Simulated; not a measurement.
# One shape, several levels: PO2 (phosphorus dioxide)

Wanted: a comparison of 6 runs (U-r2SCAN/STO-3G, UCAM-B3LYP/STO-3G, USVWN5/STO-3G, RPA@PBE/STO-3G, UCCSDT/STO-3G, UCCSD/STO-3G) of PO2 (phosphorus dioxide). 

The calculation is run with an electronic-structure code.

41 further runs of the same task are left out: 9 that didn't finish, 32 set aside as unsound or not needed.

## 1. The molecule

The species is PO2 (3 atoms), meant as a doublet with charge 0. As SMILES, `[O]P=O`. The P2–O1 distance was set to 2.928 Å, away from the relaxed value. At this shape a bond of the SMILES string is far longer than usual.

Bond lengths: P2–O3 1.464 Å. A long bond or contact: O1–P2 2.928 Å.

## 2. The energy at U-r2SCAN/STO-3G (run 1)

Contents of run.yaml:

```yaml
crystal:
  periodic: [false, false, false]
  atoms:
    - symbol: O
      position_ang: [1.067359, 2.375588, 0.847469]
    - symbol: P
      position_ang: [-0.403940, 0.077030, -0.212130]
    - symbol: O
      position_ang: [0.072230, -1.303340, -0.105540]
basis:
  gaussian:
    orbitals: STO-3G
magnetization:
  spin_polarized: true
  initial_magnetization: 1
hamiltonian:
  xc: {name: r2SCAN}
accuracy: high
```

Launch:

```
dft run run.yaml --threads 1 --pin off --max-ram 2610MiB --events-out events.jsonl --progress --plain --runs-dir runs
```

Log:

```text
Warning: RAYON_NUM_THREADS=1 ignored (pool sized by the plan → 1); use --threads N
Functional definition: r2SCAN
  name "r2SCAN"
  parameter k0 = 0.174
  parameter k1 = 0.065
  parameter a1 = 4.9479
  exchange = r2scan_x(k0 = k0, k1 = k1, a1 = a1)
  correlation = r2scan_c
306 factors; integrals over basis functions are off by at most 2.4e-8 eV
mean field evaluation 1: about -13200.3150 eV, gradient 2.4e1 eV
mean field evaluation 2: about -12992.3627 eV, gradient 2.1e1 eV
mean field evaluation 4: about -13141.7110 eV, gradient 7.2e1 eV
mean field evaluation 8: about -13212.4667 eV, gradient 2.8e0 eV
mean field evaluation 16: about -13213.2113 eV, gradient 1.3e-4 eV
mean field evaluation 32: about -13212.3990 eV, gradient 4.0e-1 eV
mean field evaluation 64: about -13212.4911 eV, gradient 1.3e-2 eV
mean field evaluation 96: about -13212.4986 eV, gradient 4.4e0 eV
mean field evaluation 128: about -13213.1922 eV, gradient 4.5e-2 eV
mean field evaluation 160: about -13212.9301 eV, gradient 6.1e-2 eV
mean field evaluation 192: about -13212.6532 eV, gradient 1.8e0 eV
mean field -13213.21129514 eV, -485.5765588600 hartree, gradient 5.7e-8 eV, S^2 1.566237; 17 other end points of the search recorded, 0 dependent functions left out
reference -13213.21129549 eV, -485.5765588731 hartree; 16, 15 occupied and 3, 4 virtual orbitals, 306 factors
Total energy: -13213.21129549 eV, -485.5765588731 hartree
```

Wall time 65 s (1 thread of Arm Neoverse V2, shared host); peak memory 0.2 GiB.

## 3. The energy at UCAM-B3LYP/STO-3G (run 2)

Edit run.yaml of step 2 so:

```diff
@@ -10,9 +10,5 @@
 basis:
-  gaussian:
-    orbitals: STO-3G
-magnetization:
-  spin_polarized: true
-  initial_magnetization: 1
-hamiltonian:
-  xc: {name: r2SCAN}
+  gaussian: {orbitals: STO-3G}
+magnetization: {spin_polarized: true, initial_magnetization: 1}
+hamiltonian: {xc: {name: CAM-B3LYP}}
 accuracy: high
```

Launch:

```
dft run run.yaml --threads 1 --pin off --max-ram 2610MiB --events-out events.jsonl --progress --plain --runs-dir runs
```

Log:

```text
Warning: RAYON_NUM_THREADS=1 ignored (pool sized by the plan → 1); use --threads N
Functional definition: CAM-B3LYP
  name "CAM-B3LYP"
  parameter alpha = 0.19
  parameter beta = 0.46
  parameter omega = 0.33/bohr
  parameter ac = 0.81
  exchange = (1 - alpha - beta)*b88_x + beta*b88_x_sr(omega) + alpha*exact_x + beta*exact_x_lr(omega)
  correlation = (1 - ac)*vwn5_c + ac*lyp_c
306 factors; integrals over basis functions are off by at most 2.4e-8 eV
143 factors; integrals over basis functions are off by at most 1.1e-9 eV
mean field evaluation 1: about -13198.9169 eV, gradient 2.5e1 eV
mean field evaluation 2: about -13009.5534 eV, gradient 7.9e1 eV
mean field evaluation 4: about -13197.5520 eV, gradient 4.6e1 eV
mean field evaluation 8: about -13209.9815 eV, gradient 1.7e0 eV
mean field evaluation 16: about -13211.6350 eV, gradient 8.5e-3 eV
mean field evaluation 32: about -13212.4598 eV, gradient 7.3e-1 eV
mean field -13212.47113196 eV, -485.5493583650 hartree, gradient 7.8e-8 eV, S^2 1.678747; 4 other end points of the search recorded, 0 dependent functions left out
reference -13212.47114216 eV, -485.5493587399 hartree; 16, 15 occupied and 3, 4 virtual orbitals, 306 factors
Total energy: -13212.47114216 eV, -485.5493587399 hartree
```

Run time: 8.4 s. Hardware: 1 thread of Arm Neoverse V2, shared host; peak memory 0.11 GiB.

Runs 3 to 4 aren't shown in full; the table further down has their settings and results.

## 4. The energy at UCCSDT/STO-3G (run 5)

Contents of in.yaml:

```yaml
crystal:
  periodic: [false, false, false]
  atoms:
    - symbol: O
      position_ang: [1.067359, 2.375588, 0.847469]
    - symbol: P
      position_ang: [-0.403940, 0.077030, -0.212130]
    - symbol: O
      position_ang: [0.072230, -1.303340, -0.105540]
basis:
  gaussian: {orbitals: STO-3G}
accuracy: high
scf: {omitted_lower_state_checks: [cluster_reference, increment]}
magnetization: {spin_polarized: true, initial_magnetization: 1}
correlation: {method: ccsdt, frozen_orbitals: {O: 1, P: 5}}
```

Launch:

```
dft run in.yaml --threads 1 --pin off --max-ram 2610MiB --events-out events.jsonl --progress --plain --runs-dir runs
```

Log:

```text
Warning: RAYON_NUM_THREADS=1 ignored (pool sized by the plan → 1); use --threads N
[... 21 lines left out ...]
7 core orbitals not correlated: weight in the atoms' cores, before any rotation towards them, 1.000 or more for the frozen orbitals, at most 0.000 for the correlated occupied ones
[... 252 lines left out ...]
Total energy: -13186.84087283 eV, -484.6074637146 hartree
Checks for a lower state left out: cluster_reference, increment
```

Wall time 4.2 s (1 thread of Arm Neoverse V2, shared host).

## 5. A single-point energy at UCCSD/STO-3G (run 6)

Contents of input.yaml:

```yaml
crystal:
  periodic: [false, false, false]
  atoms:
    - {symbol: O, position_ang: [1.067359, 2.375588, 0.847469]}
    - {symbol: P, position_ang: [-0.403940, 0.077030, -0.212130]}
    - {symbol: O, position_ang: [0.072230, -1.303340, -0.105540]}
basis:
  gaussian: {orbitals: STO-3G}
magnetization: {spin_polarized: true, initial_magnetization: 1}
correlation: {method: ccsd, frozen_orbitals: {O: 1, P: 5}}
accuracy: high
scf: {omitted_lower_state_checks: [cluster_reference, increment]}
```

Launch:

```
dft run input.yaml --threads 1 --pin off --max-ram 2610MiB --events-out events.jsonl --progress --plain --runs-dir runs
```

Log:

```text
Warning: RAYON_NUM_THREADS=1 ignored (pool sized by the plan → 1); use --threads N
[... 21 lines left out ...]
7 core orbitals not correlated: weight in the atoms' cores, before any rotation towards them, 1.000 or more for the frozen orbitals, at most 0.000 for the correlated occupied ones
[... 59 lines left out ...]
Total energy: -13186.73212945 eV, -484.6034674694 hartree
Checks for a lower state left out: cluster_reference, increment
```

Wall time 1.4 s (1 thread of Arm Neoverse V2, shared host).

## 6. All runs side by side

```
run              level  frozen core orbitals  energy (Eh)   ⟨S²⟩  wall time
  1    U-r2SCAN/STO-3G                     –  -485.576559  1.566       65 s
  2  UCAM-B3LYP/STO-3G                     –  -485.549359  1.679      8.4 s
  3      USVWN5/STO-3G                     –  -483.244573  1.448      3.6 s
  4     RPA@PBE/STO-3G                     7  -484.684118  1.444       14 s
  5      UCCSDT/STO-3G                     7  -484.607464  2.271      4.2 s
  6       UCCSD/STO-3G                     7  -484.603467  2.271      1.4 s
```

## 7. What came out

| quantity | value |
| --- | --- |
| run 6: total energy | -484.60347 Eh |
| run 6: correlation energy (7 core orbitals frozen) | -104.8 mEh |
| run 6: ⟨S²⟩ of the reference determinant | 2.271 |
| run 6: T1 diagnostic | 0.082 |

In words: Totals of different functionals can't be ranked against each other. In runs 1, 2, 3, 4, 5, 6 the basis is minimal, so the values are rough. Spin contamination of the reference: run 5 ⟨S²⟩ = 2.27, run 6 ⟨S²⟩ = 2.27, run 2 ⟨S²⟩ = 1.68, run 1 ⟨S²⟩ = 1.57, run 3 ⟨S²⟩ = 1.45, run 4 ⟨S²⟩ = 1.44. Where it is this large, the reference is a mixture of spin states, and values that rest on it are in doubt. All runs together took 97 s, the longest 65 s.
